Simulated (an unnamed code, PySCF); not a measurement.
System: HF, charge 0, singlet. HF (fluorane, SMILES F).
B3LYP-D3(BJ)/def2-TZVP minimum from the unnamed code:
```
F
H 1 0.9245
```
Charge 0, spin multiplicity 1.

Quantity: enthalpy of formation at 298 K (by atomisation, with ideal-gas terms from PySCF's Hessian at B3LYP-D3(BJ)/def2-TZVP and the atoms' measured values of the G2/97 table; no spin-orbit terms), in kcal/mol. Radicals and triplets start from unrestricted determinants; spin-orbit coupling is neglected. CBS(X,Y): correlation extrapolated as X^-3, Hartree-Fock from the larger set (Q,5: extrapolated as (X+1)exp(-9√X)). A bracket is a step between two methods taken in the basis named. The functionals are non-relativistic, so their misses hold any scalar relativity. Double hybrids freeze cores in their MP2 part. 'core' is core correlation in cc-pwCVTZ, 'X2C' scalar relativity in cc-pVTZ-DK, both at CCSD(T). Full CI freezes restricted core orbitals, also for open shells; the composite that ends in it estimates full CI at the basis-set limit. For partners of very few electrons the exact lower level stands in for a higher one.

Measured: -65.2 kcal/mol, -272.7 kJ/mol (Active Thermochemical Tables 1.112 (ions: stationary electron), as tabulated in the package chemicals); atomic spin-orbit terms, which the calculations lack, would raise the computed values.

### Question
How far off this value is PBE/def2-TZVPD (unnamed code), in which direction, and which of these levels come nearer: r2SCAN/def2-TZVPD, B3LYP/def2-TZVPD, wB97M-V/def2-TZVPD, B2PLYP/def2-TZVPD, CCSD(T)/CBS(cc-pVQZ,cc-pV5Z) + core + X2C?

### Answer
PBE gives -65.3 kcal/mol, 0.1 kcal/mol below it. Errors of the others: r2SCAN/def2-TZVPD (unnamed code) 3.8; B3LYP/def2-TZVPD (unnamed code) 2.8; wB97M-V/def2-TZVPD (unnamed code) 2.2; B2PLYP/def2-TZVPD (unnamed code) 3.2; CCSD(T)/CBS(cc-pVQZ,cc-pV5Z) + core + X2C (unnamed code) -0.5; CCSD(T)/CBS(cc-pVQZ,cc-pV5Z) + [CCSDT(Q) - CCSD(T)]/cc-pV5Z + [FCI - CCSDT(Q)]/cc-pVDZ + core + X2C (unnamed code) -0.5 kcal/mol. Nearer than PBE, as computed: none. But PBE's lead over the two coupled-cluster composites is only about as large as the missing spin-orbit term of the F atom. That term would raise all these values alike, bringing the composites closer to the measured value and moving PBE above it, so the lead is no sign of greater accuracy.
